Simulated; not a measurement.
# CHN₂ radical: an energy map over bond length N3–H4 and angle C2–N3–H4

A grid of calculations on CHN₂, SMILES [N]=C=N, spin multiplicity 2, to see where the energy is lowest and how it rises around there.

Program: an electronic-structure code. Level of theory: UKS PBE-D4/def2-TZVP. These are calculated values, not measurements.

### Step 1. The system as given

SMILES `[N]=C=N`, 4 atoms, charge 0, spin multiplicity 2.

Atoms are counted from 1 here; the program's logs count them from 0.

Bond lengths: N1–C2 1.209 Å, C2–N3 1.280 Å, N3–H4 1.036 Å. Angles: N1–C2–N3 172.5°, C2–N3–H4 113.1°.

Geometry (Å):

```xyz
4
charge 0, multiplicity 2
N    -1.61331    0.44609    0.13228
C    -0.44139    0.19665   -0.03196
N     0.79790    0.05711   -0.31890
H     1.25680   -0.69985    0.21857
```

### Step 2. The minimum at this level

input.yaml reads:

```yaml
crystal:
  periodic: [false, false, false]
  atoms:
    - { symbol: "N", position_ang: [-1.61331, 0.446089, 0.132283] }
    - { symbol: C, position_ang: [-0.441389, 0.196652, -0.03196] }
    - { symbol: "N", position_ang: [0.797898, 0.057109, -0.318905] }
    - { symbol: H, position_ang: [1.256801, -0.69985, 0.218572] }
magnetization:
  spin_polarized: true
  initial_magnetization: 1
basis:
  gaussian: { orbitals: def2-TZVP }
hamiltonian:
  xc: pbe
  dispersion: d4
output:
  forces: true
relax:
  f_tol: 0.003
  max_steps: 120
```

Run with:

```
$ dft run input.yaml --threads 1 --pin off --max-ram 2560MiB --backend cpu --events-out ev --progress --plain --runs-dir out
```

What it wrote, cut to the lines that bear on the results:

```text
Warning: RAYON_NUM_THREADS=1 ignored (pool sized by the plan → 1); use --threads N
[...]
Functional definition: PBE
[...]
534 factors; their error is unknown
[...]
mean field -4027.84137696 eV, -148.0204404344 hartree, gradient 2.0e-5 eV, S^2 0.760845; 3 other end points of the search recorded, 0 dependent functions left out
[...]
reference -4027.84140136 eV, -148.0204413310 hartree; 11, 10 occupied and 88, 89 virtual orbitals, 534 factors
relax step   1: F+E_penalty+E_count = -4027.88303430 eV  Δ(F+E_penalty+E_count) = +0.000e0 eV  max|allowed force component| = 5.652e-1 eV/Å  Δτ_max = 0.0000 Å  (78 SCF iters, accepted)
[...]
relax step   5: F+E_penalty+E_count = -4027.88655923 eV  Δ(F+E_penalty+E_count) = -8.120e-5 eV  max|allowed force component| = 1.143e-2 eV/Å  Δτ_max = 0.0028 Å  (35 SCF iters, accepted)
[...]
relax step   6: F+E_penalty+E_count = -4027.88656266 eV  Δ(F+E_penalty+E_count) = -3.430e-6 eV  max|allowed force component| = 1.897e-3 eV/Å  Δτ_max = 0.0005 Å  (36 SCF iters, accepted)
534 factors; their error is unknown
[...]
mean field -4027.84484858 eV, -148.0205680139 hartree, gradient 1.4e-5 eV, S^2 0.760554; 2 other end points of the search recorded, 0 dependent functions left out
[...]
reference -4027.84487294 eV, -148.0205689093 hartree; 11, 10 occupied and 88, 89 virtual orbitals, 534 factors
Total energy: -4027.88658703 eV, -148.0221018738 hartree
Atom 0 at    -1.605381     0.440477     0.134729 Å, force    -0.000340     0.000017     0.000104 eV/Å
Atom 1 at    -0.439498     0.200712    -0.036251 Å, force    -0.001852    -0.000008     0.000616 eV/Å
Atom 2 at     0.796347     0.056214    -0.317585 Å, force     0.001897     0.001299    -0.001815 eV/Å
Atom 3 at     1.248533    -0.697403     0.219098 Å, force     0.000296    -0.001308     0.001095 eV/Å
Dipole moment:     0.449246    -0.312953     0.135442 e Å
```

Run time: 13 s. Hardware: 1 thread of Arm Neoverse V2, shared host; peak memory 0.14 GiB.

Energy and force along the way:

| step | energy from step 1 (eV) | largest force component (eV/Å) |
| --- | --- | --- |
| 1 | 0.0000 | 0.5652 |
| 2 | -0.0031 | 0.0969 |
| 3 | -0.0034 | 0.0408 |
| 4 | -0.0034 | 0.0284 |
| 5 | -0.0035 | 0.0114 |
| 6 | -0.0035 | 0.0019 |

Bond lengths before and after, largest changes first:

| bond | before (Å) | after (Å) | change (Å) |
| --- | --- | --- | --- |
| N1–C2 | 1.209 | 1.202 | -0.007 |
| N3–H4 | 1.036 | 1.030 | -0.006 |
| C2–N3 | 1.280 | 1.276 | -0.004 |

### Step 3. Plan of the scan

- bond length N3–H4: 15 values from 0.844 to 1.545 Å
- angle C2–N3–H4: 15 values from 88.2 to 138.2 °

Nothing else is relaxed (all other coordinates rigid). Energies count from the relaxed molecule at the same level.

Below, 3 of the grid's runs; all are launched alike.

### Step 4. Grid point bond length N3–H4 = 1.044 Å, angle C2–N3–H4 = 113.2°

input.yaml reads:

```yaml
crystal:
  periodic: [false, false, false]
  atoms:
    - { symbol: "N", position_ang: [-1.605394, 0.441636, 0.133676] }
    - { symbol: C, position_ang: [-0.439549, 0.201316, -0.036785] }
    - { symbol: "N", position_ang: [0.796347, 0.056214, -0.317585] }
    - { symbol: H, position_ang: [1.254778, -0.707812, 0.22651] }
magnetization:
  spin_polarized: true
  initial_magnetization: 1
basis:
  gaussian: { orbitals: def2-TZVP }
hamiltonian:
  xc: pbe
  dispersion: d4
output:
  forces: true
```

Run with:

```
$ dft run input.yaml --threads 1 --pin off --max-ram 2560MiB --backend cpu --events-out ev --progress --plain --runs-dir out
```

What it wrote, cut to the lines that bear on the results:

```text
Warning: RAYON_NUM_THREADS=1 ignored (pool sized by the plan → 1); use --threads N
[...]
[... 1 set-up line as earlier in the session ...]
[...]
534 factors; their error is unknown
[...]
mean field -4027.84100823 eV, -148.0204268838 hartree, gradient 1.5e-5 eV, S^2 0.760584; 5 other end points of the search recorded, 0 dependent functions left out
[...]
reference -4027.84103256 eV, -148.0204277779 hartree; 11, 10 occupied and 88, 89 virtual orbitals, 534 factors
Total energy: -4027.88273142 eV, -148.0219601826 hartree
Atom 0 at    -1.605394     0.441636     0.133676 Å, force    -0.001638     0.002729    -0.001943 eV/Å
Atom 1 at    -0.439549     0.201316    -0.036785 Å, force    -0.001188    -0.020093     0.018737 eV/Å
Atom 2 at     0.796347     0.056214    -0.317585 Å, force     0.259525    -0.368826     0.249876 eV/Å
Atom 3 at     1.254778    -0.707812     0.226510 Å, force    -0.256699     0.386190    -0.266670 eV/Å
Dipole moment:     0.450479    -0.314753     0.136671 e Å
```

Wall time 3.5 s (1 thread of Arm Neoverse V2, shared host); peak memory 0.13 GiB.

Energy on the map's scale: 0.0039 eV.

### Step 5. Grid point bond length N3–H4 = 1.245 Å, angle C2–N3–H4 = 109.6°

input.yaml reads:

```yaml
crystal:
  periodic: [false, false, false]
  atoms:
    - { symbol: "N", position_ang: [-1.599463, 0.325947, 0.23729] }
    - { symbol: C, position_ang: [-0.432104, 0.141158, 0.015636] }
    - { symbol: "N", position_ang: [0.796347, 0.056214, -0.317585] }
    - { symbol: H, position_ang: [1.34304, -0.854909, 0.331265] }
magnetization:
  spin_polarized: true
  initial_magnetization: 1
basis:
  gaussian: { orbitals: def2-TZVP }
hamiltonian:
  xc: pbe
  dispersion: d4
output:
  forces: true
```

Run with:

```
$ dft run input.yaml --threads 1 --pin off --max-ram 2560MiB --backend cpu --events-out ev --progress --plain --runs-dir out
```

What it wrote, cut to the lines that bear on the results:

```text
Warning: RAYON_NUM_THREADS=1 ignored (pool sized by the plan → 1); use --threads N
[...]
[... 1 set-up line as earlier in the session ...]
[...]
534 factors; their error is unknown
[...]
mean field -4027.27019533 eV, -147.9994498966 hartree, gradient 3.5e-5 eV, S^2 0.761289; 3 other end points of the search recorded, 0 dependent functions left out
[...]
reference -4027.27021956 eV, -147.9994507871 hartree; 11, 10 occupied and 88, 89 virtual orbitals, 534 factors
Total energy: -4027.31183157 eV, -148.0009800002 hartree
Atom 0 at    -1.599463     0.325947     0.237290 Å, force    -0.003849     0.019583    -0.016588 eV/Å
Atom 1 at    -0.432104     0.141158     0.015636 Å, force    -0.236433    -0.084267     0.155972 eV/Å
Atom 2 at     0.796347     0.056214    -0.317585 Å, force     2.186771    -3.037184     2.041066 eV/Å
Atom 3 at     1.343040    -0.854909     0.331265 Å, force    -1.946490     3.101869    -2.180450 eV/Å
Dipole moment:     0.450427    -0.307899     0.130433 e Å
```

Wall time 3.1 s (1 thread of Arm Neoverse V2, shared host); peak memory 0.13 GiB.

On the map this point reads 0.57 eV.

### Step 6. Point bond length N3–H4 = 0.994 Å, angle C2–N3–H4 = 88.2°

input.yaml reads:

```yaml
crystal:
  periodic: [false, false, false]
  atoms:
    - { symbol: "N", position_ang: [-1.372346, -0.368013, 0.794776] }
    - { symbol: C, position_ang: [-0.290056, -0.215252, 0.29346] }
    - { symbol: "N", position_ang: [0.796347, 0.056214, -0.317585] }
    - { symbol: H, position_ang: [1.232823, -0.671221, 0.200452] }
magnetization:
  spin_polarized: true
  initial_magnetization: 1
basis:
  gaussian: { orbitals: def2-TZVP }
hamiltonian:
  xc: pbe
  dispersion: d4
output:
  forces: true
```

Run with:

```
$ dft run input.yaml --threads 1 --pin off --max-ram 2560MiB --backend cpu --events-out ev --progress --plain --runs-dir out
```

What it wrote, cut to the lines that bear on the results:

```text
Warning: RAYON_NUM_THREADS=1 ignored (pool sized by the plan → 1); use --threads N
[...]
[... 1 set-up line as earlier in the session ...]
[...]
534 factors; their error is unknown
[...]
mean field -4027.37010386 eV, -148.0031214673 hartree, gradient 1.6e-5 eV, S^2 0.760302; 3 other end points of the search recorded, 0 dependent functions left out
[...]
reference -4027.37012796 eV, -148.0031223530 hartree; 11, 10 occupied and 88, 89 virtual orbitals, 534 factors
Total energy: -4027.41216360 eV, -148.0046671342 hartree
Atom 0 at    -1.372346    -0.368013     0.794776 Å, force     0.000718    -0.184466     0.168135 eV/Å
Atom 1 at    -0.290056    -0.215252     0.293460 Å, force    -2.375327     1.189251    -0.291279 eV/Å
Atom 2 at     0.796347     0.056214    -0.317585 Å, force    -0.613629     0.455266    -0.210375 eV/Å
Atom 3 at     1.232823    -0.671221     0.200452 Å, force     2.988238    -1.460050     0.333519 eV/Å
Dipole moment:     0.414352    -0.167449     0.014297 e Å
```

Run time: 3.1 s. Hardware: 1 thread of Arm Neoverse V2, shared host; peak memory 0.13 GiB.

On the map this point reads 0.47 eV.

### Step 7. All points together

225 points were computed. Energies in eV, from the relaxed molecule at the same level:

| angle C2–N3–H4 (°) ↓, bond length N3–H4 (Å) → | 0.844 | 0.894 | 0.944 | 0.994 | 1.044 | 1.095 | 1.145 | 1.195 | 1.245 | 1.295 | 1.345 | 1.395 | 1.445 | 1.495 | 1.545 |
| --- | --- | --- | --- | --- | --- | --- | --- | --- | --- | --- | --- | --- | --- | --- | --- |
| 138.2 | 1.19 | 0.67 | 0.38 | 0.27 | 0.28 | 0.38 | 0.54 | 0.75 | 0.98 | 1.24 | 1.49 | 1.75 | 2.00 | 2.24 | 2.47 |
| 134.6 | 1.15 | 0.62 | 0.33 | 0.21 | 0.21 | 0.31 | 0.47 | 0.67 | 0.90 | 1.15 | 1.40 | 1.66 | 1.91 | 2.15 | 2.38 |
| 131.0 | 1.11 | 0.58 | 0.28 | 0.16 | 0.16 | 0.25 | 0.40 | 0.60 | 0.83 | 1.07 | 1.32 | 1.57 | 1.82 | 2.06 | 2.29 |
| 127.4 | 1.07 | 0.54 | 0.24 | 0.11 | 0.11 | 0.19 | 0.35 | 0.54 | 0.76 | 1.00 | 1.25 | 1.50 | 1.74 | 1.98 | 2.21 |
| 123.9 | 1.05 | 0.51 | 0.21 | 0.07 | 0.07 | 0.15 | 0.30 | 0.49 | 0.70 | 0.94 | 1.18 | 1.43 | 1.67 | 1.91 | 2.13 |
| 120.3 | 1.04 | 0.49 | 0.18 | 0.05 | 0.03 | 0.11 | 0.25 | 0.44 | 0.65 | 0.89 | 1.13 | 1.37 | 1.61 | 1.84 | 2.07 |
| 116.7 | 1.04 | 0.49 | 0.17 | 0.03 | 0.01 | 0.09 | 0.22 | 0.40 | 0.61 | 0.84 | 1.08 | 1.32 | 1.56 | 1.79 | 2.02 |
| 113.2 | 1.05 | 0.49 | 0.18 | 0.03 | 0.00 | 0.07 | 0.21 | 0.38 | 0.59 | 0.81 | 1.05 | 1.28 | 1.52 | 1.75 | 1.98 |
| 109.6 | 1.07 | 0.52 | 0.19 | 0.04 | 0.01 | 0.07 | 0.20 | 0.37 | 0.57 | 0.80 | 1.03 | 1.26 | 1.49 | 1.72 | 1.95 |
| 106.0 | 1.12 | 0.56 | 0.23 | 0.07 | 0.03 | 0.09 | 0.21 | 0.38 | 0.58 | 0.79 | 1.02 | 1.25 | 1.48 | 1.71 | 1.93 |
| 102.4 | 1.18 | 0.61 | 0.28 | 0.11 | 0.07 | 0.12 | 0.24 | 0.40 | 0.59 | 0.80 | 1.03 | 1.25 | 1.48 | 1.71 | 1.92 |
| 98.9 | 1.26 | 0.69 | 0.34 | 0.17 | 0.12 | 0.17 | 0.28 | 0.43 | 0.62 | 0.83 | 1.05 | 1.27 | 1.50 | 1.72 | 1.94 |
| 95.3 | 1.37 | 0.78 | 0.43 | 0.25 | 0.20 | 0.24 | 0.34 | 0.49 | 0.67 | 0.87 | 1.09 | 1.31 | 1.53 | 1.75 | 1.96 |
| 91.7 | 1.49 | 0.90 | 0.54 | 0.35 | 0.29 | 0.32 | 0.42 | 0.56 | 0.74 | 0.93 | 1.14 | 1.36 | 1.58 | 1.79 | 2.00 |
| 88.2 | 1.64 | 1.04 | 0.67 | 0.47 | 0.40 | 0.43 | 0.51 | 0.65 | 0.82 | 1.01 | 1.21 | 1.42 | 1.64 | 1.85 | 2.06 |

The largest force on an atom (eV/Å) at each point:

```tsv
angle C2–N3–H4 (°) ↓, bond length N3–H4 (Å) →	0.844	0.894	0.944	0.994	1.044	1.095	1.145	1.195	1.245	1.295	1.345	1.395	1.445	1.495	1.545
138.2	15.2	9.8	5.7	2.8	2.3	2.9	3.9	4.6	5.0	5.2	5.3	5.2	5.1	4.9	4.6
134.6	15.0	9.6	5.6	2.7	2.0	2.8	3.8	4.5	4.9	5.1	5.2	5.1	5.0	4.8	4.6
131.0	14.8	9.4	5.4	2.5	1.7	2.7	3.7	4.4	4.8	5.0	5.1	5.1	5.0	4.8	4.5
127.4	14.6	9.1	5.2	2.3	1.4	2.6	3.6	4.3	4.7	5.0	5.0	5.0	4.9	4.7	4.5
123.9	14.3	8.9	5.0	2.1	1.0	2.4	3.5	4.2	4.6	4.9	5.0	4.9	4.9	4.7	4.5
120.3	14.1	8.7	4.8	1.9	0.8	2.3	3.4	4.1	4.5	4.8	4.9	4.9	4.8	4.7	4.5
116.7	13.9	8.5	4.6	1.7	0.7	2.2	3.3	4.0	4.4	4.7	4.8	4.8	4.8	4.6	4.4
113.2	13.9	8.5	4.5	1.6	0.5	2.1	3.2	3.9	4.4	4.6	4.7	4.8	4.7	4.6	4.4
109.6	14.0	8.6	4.6	1.7	0.7	2.2	3.2	3.8	4.3	4.5	4.7	4.7	4.6	4.5	4.4
106.0	14.1	8.7	4.8	1.9	0.8	2.3	3.3	4.0	4.4	4.6	4.7	4.7	4.6	4.5	4.3
102.4	14.3	8.9	5.0	2.1	1.1	2.5	3.5	4.1	4.5	4.8	4.9	4.8	4.8	4.6	4.4
98.9	14.5	9.1	5.2	2.4	1.4	2.6	3.6	4.2	4.7	4.9	5.0	5.0	4.9	4.7	4.6
95.3	14.7	9.3	5.4	2.7	1.8	2.7	3.7	4.3	4.8	5.0	5.1	5.1	5.0	4.9	4.7
91.7	14.9	9.6	5.7	3.0	2.2	2.7	3.7	4.4	4.8	5.1	5.2	5.2	5.1	5.0	4.8
88.2	15.1	9.8	6.0	3.3	2.5	2.8	3.8	4.4	4.9	5.1	5.2	5.2	5.2	5.1	4.9
```

### Step 8. What came out

| quantity | value |
| --- | --- |
| lowest point | bond length N3–H4 = 1.044 Å, angle C2–N3–H4 = 113.2°, 0.0039 eV |
| highest computed point | bond length N3–H4 = 1.545 Å, angle C2–N3–H4 = 138.2°, 2.47 eV above the lowest |
| largest force on an atom (eV/Å) | 0.5 at bond length N3–H4 = 1.044 Å, angle C2–N3–H4 = 113.2° to 15.2 at bond length N3–H4 = 0.844 Å, angle C2–N3–H4 = 138.2°; 0.5 at the lowest point |
| time for the whole task | 13 min on 1 thread, shared host |

What this shows: The lowest computed point is at bond length N3–H4 = 1.044 Å, angle C2–N3–H4 = 113.2°, 0.0039 eV from the relaxed molecule at the same level. The grid is coarse, so the true minimum lies between grid points and may sit elsewhere than the lowest one. It is the only kind of minimum in the scanned range. The highest computed point, bond length N3–H4 = 1.545 Å, angle C2–N3–H4 = 138.2°, lies 2.47 eV above the lowest. Round the minimum the valley is somewhat tilted: raising bond length N3–H4 shifts the best value of angle C2–N3–H4 downwards (coupling k₁₂/√(k₁₁k₂₂) about 0.1).
